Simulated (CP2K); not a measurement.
# BLYP-D3(BJ)/DZVP-MOLOPT-SR-GTH (core potential) run of C3H5N (isocyanoethane)

What is the vertical ionisation energy of C3H5N (isocyanoethane) at BLYP-D3(BJ)/DZVP-MOLOPT-SR-GTH (core potential)? 

Program for the calculation: CP2K 2026.2.

## 1. Starting point

The species is C3H5N (9 atoms), meant as a singlet with charge 0. As SMILES, `[C-]#[N+]CC`. The coordinates come from a PBE0-D4/def2-TZVP relaxation.

Bond lengths: C1–N2 1.165 Å, N2–C3 1.417 Å, C3–C4 1.518 Å, C3–H5 1.093 Å, C3–H6 1.093 Å, C4–H7 1.091 Å, C4–H8 1.091 Å, C4–H9 1.091 Å. Some angles: C1–N2–C3 178.6°, N2–C3–C4 111.8°, N2–C3–H5 108.0°, N2–C3–H6 108.0°, C4–C3–H5 110.8°, C4–C3–H6 110.8°, C3–C4–H7 110.8°, C3–C4–H8 110.8°, C3–C4–H9 109.7°, H5–C3–H6 107.3°.

## 2. A single-point energy at BLYP-D3(BJ)/DZVP-MOLOPT-SR-GTH (core potential)

The input, gas.inp:

```
&GLOBAL
  PROJECT gas
  RUN_TYPE ENERGY
  PRINT_LEVEL MEDIUM
&END GLOBAL
&FORCE_EVAL
  METHOD QS
  &DFT
    BASIS_SET_FILE_NAME BASIS_MOLOPT
    POTENTIAL_FILE_NAME GTH_POTENTIALS
    CHARGE 0
    MULTIPLICITY 1
    ! Quickstep
    &QS
      METHOD GPW
      EPS_DEFAULT 1.0E-10
    &END QS
    &MGRID
      CUTOFF 400
      REL_CUTOFF 50
      NGRIDS 4
    &END MGRID
    ! cluster boundary conditions
    &POISSON
      PERIODIC NONE
      POISSON_SOLVER MULTIPOLE
    &END POISSON
    &SCF
      SCF_GUESS ATOMIC
      EPS_SCF 1.0E-06
      MAX_SCF 80
      ADDED_MOS 10
      &DIAGONALIZATION
        ALGORITHM STANDARD
      &END DIAGONALIZATION
      &MIXING
        METHOD DIRECT_P_MIXING
        ALPHA 0.4
      &END MIXING
    &END SCF
    &XC
      &XC_FUNCTIONAL BLYP
      &END XC_FUNCTIONAL
      &VDW_POTENTIAL
        POTENTIAL_TYPE PAIR_POTENTIAL
        &PAIR_POTENTIAL
          TYPE DFTD3(BJ)
          PARAMETER_FILE_NAME dftd3.dat
          REFERENCE_FUNCTIONAL BLYP
          R_CUTOFF 15
        &END PAIR_POTENTIAL
      &END VDW_POTENTIAL
    &END XC
    ! extra output
    &PRINT
      &MOMENTS
        PERIODIC F
        REFERENCE COM
        MAX_MOMENT 1
      &END MOMENTS
      &MO ON
        ENERGIES T
        OCCUPATION_NUMBERS T
        NDIGITS 6
        &EACH
          QS_SCF 0
        &END EACH
        ADD_LAST NUMERIC
      &END MO
      &HIRSHFELD OFF
      &END HIRSHFELD
    &END PRINT
  &END DFT
  &SUBSYS
    &CELL
      ABC [angstrom] 9.8 10 10.8
      PERIODIC NONE
    &END CELL
    &COORD
      C      1.232650     0.046730    -2.266050
      N      0.858980     0.253530    -1.182610
      C      0.382160     0.480090     0.131970
      C     -0.724640    -0.489270     0.504440
      H      1.227830     0.386240     0.818170
      H      0.029280     1.513070     0.189220
      H     -0.368360    -1.519080     0.457970
      H     -1.572560    -0.386940    -0.173920
      H     -1.065320    -0.284360     1.520790
    &END COORD
    &TOPOLOGY
      &CENTER_COORDINATES
      &END CENTER_COORDINATES
    &END TOPOLOGY
    &KIND C
      BASIS_SET DZVP-MOLOPT-SR-GTH-q4
      POTENTIAL GTH-BLYP-q4
    &END KIND
    &KIND N
      BASIS_SET DZVP-MOLOPT-SR-GTH-q5
      POTENTIAL GTH-BLYP-q5
    &END KIND
    &KIND H
      BASIS_SET DZVP-MOLOPT-SR-GTH-q1
      POTENTIAL GTH-BLYP-q1
    &END KIND
  &END SUBSYS
&END FORCE_EVAL
```

Started as:

```console
$ OMP_NUM_THREADS=1 cp2k.psmp gas.inp > gas.out
```

Output, cut to the lines that bear on the results:

```text
CP2K| version string:                                       CP2K version 2026.2
[...]
 GLOBAL| Method name                                                        CP2K
[...]
 GLOBAL| Run type                                                         ENERGY
[...]
 DFT| Spin restricted Kohn-Sham (RKS) calculation                            RKS
 DFT| Multiplicity                                                             1
[...]
 DFT| Charge                                                                   0
[...]
 FUNCTIONAL| BECKE88:
 FUNCTIONAL| LYP:
[...]
 QS| Method:                                                                 GPW
[...]
 QS| Density cutoff [a.u.]:                                                200.0
[...]
 QS| Relative density cutoff [a.u.]:                                        25.0
[...]
                             - Atoms:                                          9
[...]
                             - Spherical basis functions:                     77
[...]
 Number of electrons:                                                         22
[...]
     1 P_Mix/Diag. 0.40E+00    0.8     0.90528406       -28.8952179645 -2.89E+01
[...]
    14 DIIS/Diag.  0.31E-06    0.9     0.00000025       -29.8424844099 -8.14E-12
  *** SCF run converged in    14 steps ***
[...]
  Overlap energy of the core charge distribution:               0.00000688989107
  Self energy of the core charge distribution:                -72.03674135412113
  Core Hamiltonian energy:                                     22.37175829905166
  Hartree energy:                                              29.23783719650892
  Exchange-correlation energy:                                 -9.40358813015152
  Dispersion energy:                                           -0.01175731108848
  Total energy:                                               -29.84248440990948
[...]
                     Mulliken Population Analysis
 #  Atom  Element  Kind  Atomic population                           Net charge
       1     C        1          3.725467                              0.274533
       2     N        2          5.370530                             -0.370530
       3     C        1          4.077332                             -0.077332
       4     C        1          4.222705                             -0.222705
       5     H        3          0.915008                              0.084992
       6     H        3          0.915055                              0.084945
       7     H        3          0.924448                              0.075552
       8     H        3          0.924355                              0.075645
       9     H        3          0.925102                              0.074898
 # Total charge                             22.000000                 -0.000000
[...]
  Dipole moment [Debye]
    X= -0.1390234E+01 Y=  0.4248235E+00 Z=  0.3412169E+01  Total=      3.7089250
 ENERGY| Total FORCE_EVAL ( QS ) energy [hartree]            -29.842484409909481
[...]
```

It took 14 s on 1 thread of Arm Neoverse V2, shared host; peak memory 0.85 GiB.

## 3. The doublet cation

The input, qs.inp:

```
&GLOBAL
   PROJECT qs
   RUN_TYPE ENERGY
   PRINT_LEVEL MEDIUM
&END GLOBAL
&FORCE_EVAL
   METHOD QS
   &DFT
      BASIS_SET_FILE_NAME BASIS_MOLOPT
      POTENTIAL_FILE_NAME GTH_POTENTIALS
      CHARGE 1
      MULTIPLICITY 2
      LSD T
      &QS
         METHOD GPW
         EPS_DEFAULT 1.0E-10
      &END QS
      &MGRID
         CUTOFF 400
         REL_CUTOFF 50
         NGRIDS 4
      &END MGRID
      &POISSON
         PERIODIC NONE
         POISSON_SOLVER MULTIPOLE
      &END POISSON
      &SCF
         SCF_GUESS ATOMIC
         EPS_SCF 1.0E-06
         MAX_SCF 40
         &OT
            MINIMIZER DIIS
            PRECONDITIONER FULL_SINGLE_INVERSE
         &END OT
         &OUTER_SCF
            EPS_SCF 1.0E-06
            MAX_SCF 5
         &END OUTER_SCF
      &END SCF
      &XC
         &XC_FUNCTIONAL BLYP
         &END XC_FUNCTIONAL
         &VDW_POTENTIAL
            POTENTIAL_TYPE PAIR_POTENTIAL
            &PAIR_POTENTIAL
               TYPE DFTD3(BJ)
               PARAMETER_FILE_NAME dftd3.dat
               REFERENCE_FUNCTIONAL BLYP
               R_CUTOFF 15
            &END PAIR_POTENTIAL
         &END VDW_POTENTIAL
      &END XC
      &PRINT
         &MOMENTS
            PERIODIC F
            REFERENCE COM
            MAX_MOMENT 1
         &END MOMENTS
         &MO_CUBES
            NLUMO 3
            NHOMO -1
            WRITE_CUBE F
         &END MO_CUBES
         &HIRSHFELD OFF
         &END HIRSHFELD
      &END PRINT
   &END DFT
   &SUBSYS
      &CELL
         ABC 9.8 10 10.8
         PERIODIC NONE
      &END CELL
      &COORD
         C      6.302605     5.049735     3.506580
         N      5.928935     5.256535     4.590020
         C      5.452115     5.483095     5.904600
         C      4.345315     4.513735     6.277070
         H      6.297785     5.389245     6.590800
         H      5.099235     6.516075     5.961850
         H      4.701595     3.483925     6.230600
         H      3.497395     4.616065     5.598710
         H      4.004635     4.718645     7.293420
      &END COORD
      &KIND C
         BASIS_SET DZVP-MOLOPT-SR-GTH-q4
         POTENTIAL GTH-BLYP-q4
      &END KIND
      &KIND N
         BASIS_SET DZVP-MOLOPT-SR-GTH-q5
         POTENTIAL GTH-BLYP-q5
      &END KIND
      &KIND H
         BASIS_SET DZVP-MOLOPT-SR-GTH-q1
         POTENTIAL GTH-BLYP-q1
      &END KIND
   &END SUBSYS
&END FORCE_EVAL
```

Started as:

```console
$ OMP_NUM_THREADS=1 cp2k.psmp -i qs.inp -o qs.out
```

Output, cut to the lines that bear on the results:

```text
CP2K| version string:                                       CP2K version 2026.2
[...]
 GLOBAL| Method name                                                        CP2K
[...]
 GLOBAL| Run type                                                         ENERGY
[...]
 DFT| Spin unrestricted (spin-polarized) Kohn-Sham calculation               UKS
 DFT| Multiplicity                                                             2
[...]
 DFT| Charge                                                                   1
[...]
 FUNCTIONAL| BECKE88:
 FUNCTIONAL| LYP:
[...]
 QS| Method:                                                                 GPW
[...]
 QS| Density cutoff [a.u.]:                                                200.0
[...]
 QS| Relative density cutoff [a.u.]:                                        25.0
[...]
                             - Atoms:                                          9
[...]
                             - Spherical basis functions:                     77
[...]
 Number of electrons:                                                         11
[...]
     1 OT DIIS     0.80E-01    1.7     0.09845559       -27.1027591636 -2.71E+01
[...]
    34 OT DIIS     0.80E-01    1.8     0.00000076       -29.4547856791 -1.63E-09
  *** SCF run converged in    34 steps ***
[...]
  Overlap energy of the core charge distribution:               0.00000688989107
  Self energy of the core charge distribution:                -72.03674135412113
  Core Hamiltonian energy:                                     22.01572912232172
  Hartree energy:                                              29.64219457343306
  Exchange-correlation energy:                                 -9.06421759953813
  Dispersion energy:                                           -0.01175731108848
  Total energy:                                               -29.45478567910190
[...]
  Dipole moment [Debye]
    X=  0.3343677E+00 Y=  0.4158206E+00 Z= -0.4635677E+00  Total=      0.7068264
[...]
 HOMO - LUMO gap [eV] :    0.214134
 ENERGY| Total FORCE_EVAL ( QS ) energy [hartree]            -29.454785679101903
[...]
```

It took 2.3 min on 1 thread of Arm Neoverse V2, shared host; peak memory 1.1 GiB.

## 4. Outcome

Level: BLYP-D3(BJ)/DZVP-MOLOPT-SR-GTH (core potential).

| quantity | value |
| --- | --- |
| singlet C3H5N: total energy | -29.84248 Eh |
| singlet C3H5N: dipole moment | 3.71 D |
| singlet C3H5N: HOMO energy | -6.48 eV |
| singlet C3H5N: LUMO energy | 0.42 eV |
| singlet C3H5N: HOMO–LUMO gap | 6.90 eV |
| singlet C3H5N: dispersion energy | -30.87 kJ/mol |
| doublet cation: total energy | -29.45479 Eh |
| doublet cation: HOMO energy (highest over α and β) | -14.25 eV |
| doublet cation: LUMO energy (lowest over α and β) | -14.03 eV |
| doublet cation: dispersion energy | -30.87 kJ/mol |
| doublet cation: ⟨S²⟩ | 0.766 |
| vertical ionisation energy (to the doublet cation) | 10.550 eV |

**Reading.** Removing an electron at fixed nuclei costs 10.55 eV (243 kcal/mol). The negative HOMO energy of the first species, 6.48 eV, lies 4.07 eV below that difference.
